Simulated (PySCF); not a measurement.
Screening by computed properties: pick the candidate that meets the target.

All species are isolated and taken at one optimised geometry, non-relativistic unless stated; the electronic structure was computed with PySCF and density fitting.

The conformers computed, where there is a choice (atom-mapped SMILES and torsion angles):
- `[CH3:1][C:2](=[S:3])[CH2:4][O:5][SiH3:6]`: C1–C2–C4–O5 1°, C2–C4–O5–Si6 178°
- `[CH2:1]=[CH:2][Si@H:3]([SH:4])[O:5][CH3:6]`: C1–C2–Si3–S4 -67°, C2–Si3–O5–C6 170°, H–S4–Si3–C2 -46°
- `[CH:1]#[C:2][c:3]1[cH:4][n:5][cH:6][p:7][c:8]1[CH:9]=[O:10]`: P7–C8–C9–O10 0°

The conformers of `O=C1CO[C@@H](CS)[SiH2]1` aren't listed.

**Question.** Wanted: HOMO–LUMO gap between 6.8 eV and 7 eV (CAM-B3LYP/def2-SVPD) and HOMO energy above -8 eV (CAM-B3LYP/def2-SVPD), at GFN2-xTB geometries. Which candidate meets both?
A. `CC(=S)CO[SiH3]`
B. `C#Cc1pc(C)oc1C#N`
C. `N#C[C@H]1CC=C1F`
D. `CC(=O)C#N`
E. `C=C[Si@H](S)OC`
F. `O=C1CO[C@@H](CS)[SiH2]1`
G. `C(#C)c1c(pcnc1)C=O`

**Answer.** A. Computed values:
```
                species  HOMO–LUMO gap  HOMO energy
     C(#C)c1c(pcnc1)C=O        6.69 eV     -8.78 eV
         CC(=S)CO[SiH3]        6.86 eV     -7.80 eV
       C#Cc1pc(C)oc1C#N        7.35 eV     -8.41 eV
O=C1CO[C@@H](CS)[SiH2]1        7.68 eV     -8.12 eV
              CC(=O)C#N        8.92 eV    -10.40 eV
         C=C[Si@H](S)OC        9.05 eV     -8.66 eV
        N#C[C@H]1CC=C1F       10.23 eV     -9.40 eV
```

**Question.** Wanted: lowest singlet excitation between 3.6 eV and 4.4 eV (TDDFT CAM-B3LYP/def2-SVPD) and lowest triplet excitation (Tamm–Dancoff) below 4 eV (TDA CAM-B3LYP/def2-SVPD), at GFN2-xTB geometries. Which candidate meets both?
A. `CNC` (C2H7N)
B. `CC(=S)CO[SiH3]` (C3H8OSSi)
C. `C#Cc1pc(C)oc1C#N` (C7H4NOP)
D. `C1O[C@@H](CS)[SiH2]C1=O` (C4H8O2SSi)
E. `N#C[C@H]1CC=C1F` (C5H4FN)
F. `C=C[Si@H](S)OC` (C3H8OSSi)
G. `CC(=O)C#N` (C3H3NO)

**Answer.** G. Computed values:
```csv
species,lowest singlet excitation,lowest triplet excitation (Tamm–Dancoff)
CC(=S)CO[SiH3] (C3H8OSSi),2.61 eV,2.18 eV
C1O[C@@H](CS)[SiH2]C1=O (C4H8O2SSi),3.18 eV,2.59 eV
CC(=O)C#N (C3H3NO),4.06 eV,3.47 eV
C#Cc1pc(C)oc1C#N (C7H4NOP),4.73 eV,2.94 eV
CNC (C2H7N),5.93 eV,5.70 eV
C=C[Si@H](S)OC (C3H8OSSi),6.12 eV,4.23 eV
N#C[C@H]1CC=C1F (C5H4FN),7.16 eV,4.50 eV
```

**Question.** Wanted: smallest rotational constant above 7 GHz (GFN2-xTB) and electronic spatial extent ⟨r²⟩ about the centre of nuclear charge below 170 bohr² (CAM-B3LYP/def2-SVPD), at GFN2-xTB geometries. Which candidate meets both?
A. `c1cnoc1` (C3H3NO)
B. `CC(=O)C#N` (C3H3NO)
C. `CS` (CH4S)
D. `CNC` (C2H7N)
E. `N#C[C@H]1CC=C1F` (C5H4FN)
F. `C=C[Si@H](S)OC` (C3H8OSSi)
G. `CC(=S)CO[SiH3]` (C3H8OSSi)

**Answer.** C. Computed values:
```
                  species  smallest rotational constant  electronic spatial extent ⟨r²⟩ about the centre of nuclear charge
CC(=S)CO[SiH3] (C3H8OSSi)                     0.850 GHz                                                         1301 bohr²
C=C[Si@H](S)OC (C3H8OSSi)                     1.145 GHz                                                         1058 bohr²
 N#C[C@H]1CC=C1F (C5H4FN)                     1.685 GHz                                                          689 bohr²
       CC(=O)C#N (C3H3NO)                     3.071 GHz                                                          393 bohr²
         c1cnoc1 (C3H3NO)                     4.952 GHz                                                          272 bohr²
              CNC (C2H7N)                     8.340 GHz                                                          203 bohr²
                CS (CH4S)                    12.412 GHz                                                          145 bohr²
```

**Question.** Wanted: static isotropic polarisability below 50 au (CAM-B3LYP/def2-SVPD) and dipole moment below 3 D (CAM-B3LYP/def2-SVPD), at GFN2-xTB geometries. Which candidate meets both?
A. `N#C[C@H]1CC=C1F` (C5H4FN)
B. `CNC` (C2H7N)
C. `C#Cc1pc(C)oc1C#N` (C7H4NOP)
D. `C(#N)C(=O)C` (C3H3NO)
E. `CC(=S)CO[SiH3]` (C3H8OSSi)

**Answer.** B. Computed values:
| species | static isotropic polarisability | dipole moment |
| --- | --- | --- |
| CNC (C2H7N) | 36.7 au | 1.04 D |
| C(#N)C(=O)C (C3H3NO) | 42.2 au | 3.40 D |
| N#C[C@H]1CC=C1F (C5H4FN) | 58.1 au | 4.40 D |
| CC(=S)CO[SiH3] (C3H8OSSi) | 88.4 au | 2.58 D |
| C#Cc1pc(C)oc1C#N (C7H4NOP) | 115.8 au | 4.00 D |

Cost: 10 timed runs behind this (TDDFT CAM-B3LYP/def2-SVPD; inputs of 6 to 16 atoms) took 2.3 s to 2.5 min of wall time each (median 54 s), on one thread of various Arm Neoverse and Intel Xeon processors (where recorded). Some hosts were shared with other jobs, which can slow a run.
